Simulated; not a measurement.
Input file for the program: R-CAM-B3LYP/def2-TZVPPD on H2O (SMILES O). Files ending in .json are basis or fitting sets from the Basis Set Exchange.

Input:
```yaml
crystal:
  periodic: [false, false, false]
  atoms:
    - {symbol: O, position_ang: [-0.20334475, 0.36879315, 3.33454902]}
    - {symbol: H, position_ang: [-0.57861807, 0.39414759, 2.43657248]}
    - {symbol: H, position_ang: [-0.30254400, -0.54208215, 3.62688621]}
basis:
  gaussian:
    orbitals: def2-TZVPPD.json
hamiltonian:
  xc: {name: CAM-B3LYP}
scf: {lower_state_search: off}
```

Task: Predict the final total energy.

Result: -76.4412 hartree.
